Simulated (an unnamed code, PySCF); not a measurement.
Wanted: the gas-phase enthalpy of formation of c1ccncc1 [pyridine] at 298 K. Reaction (SMILES): c1ccncc1 [pyridine] + 5 C (CH4) + N (NH3) -> 2 C=C (C2H4) [ethene] + C=N (CH3N) + 2 CC (C2H6) + CN (CH5N) [methanamine]; bond separation energy.

Geometries: B3LYP-D3(BJ)/def2-TZVP minima from the unnamed code. Correlated levels leave the core frozen unless marked. UHF or UKS for open shells. Spin-orbit coupling is left out. Non-relativistic. CBS(X,Y): correlation extrapolated as X^-3; Hartree-Fock from the larger set. [CCSD(T)-MP2]/basis is that difference in the basis named. Unstable Hartree-Fock reference: c1ccncc1. Thermal terms are rigid-rotor harmonic-oscillator values from B3LYP-D3(BJ) frequencies (unnamed code or PySCF) at 298.15 K and 1 atm. 1 Eh = 627.5095 kcal/mol. PBE is always shown; the other two functionals were drawn at random. The atomisation route leaves out scalar relativity and anharmonic zero-point terms, the atoms' spin-orbit terms, and in the frozen-core level the core correlation. Atomic data: G2/97 table in ASE.

Tabulated enthalpies of formation of the partners: C (CH4) -17.8 kcal/mol, ATcT 1.112; C=C (C2H4) 12.6 kcal/mol, ATcT 1.112; C=N (CH3N) 21.2 kcal/mol, ATcT 1.112; CC (C2H6) -20.0 kcal/mol, ATcT 1.112; CN (CH5N) -5.0 kcal/mol, ATcT 1.112; N (NH3) -10.9 kcal/mol, ATcT 1.112. G2/97 and CRC values are older and not checked against later work.

| level | computed ΔH of the reaction (kcal/mol) | ΔHf by atomisation and measured atoms (kcal/mol) |
|---|---|---|
| PBE/def2-TZVPD (unnamed code) | 71.2 | -12.8 |
| B3LYP-D3(BJ)/def2-TZVPD (unnamed code + dftd3) | 69.9 | 26.7 |
| wB97X-V/def2-TZVPD (unnamed code) | 66.9 | 32.2 |
| RI-MP2/CBS(cc-pVTZ,cc-pVQZ)+[CCSD(T)-MP2]/cc-pVTZ (unnamed code) | 66.7 | 37.7 |

Problem. Derive ΔHf from the reaction at each level, and compare how far the levels part by the two routes.

Solution. 
The partners sum to 101.3 kcal/mol (products minus other reactants), so ΔHf = (101.3 - ΔH):
- PBE/def2-TZVPD: 30.1; errors -3.5 by the reaction, -46.4 by atomisation
- B3LYP-D3(BJ)/def2-TZVPD: 31.4; errors -2.2 by the reaction, -6.9 by atomisation
- wB97X-V/def2-TZVPD: 34.4; errors +0.8 by the reaction, -1.4 by atomisation
- RI-MP2/CBS(cc-pVTZ,cc-pVQZ)+[CCSD(T)-MP2]/cc-pVTZ: 34.6; errors +1.0 by the reaction, +4.1 by atomisation
All levels span 4.5 kcal/mol by the reaction and 50.5 by atomisation; without PBE they span 3.2 and 11.0. The errors are against the measured 33.6 kcal/mol (G2/97 table).
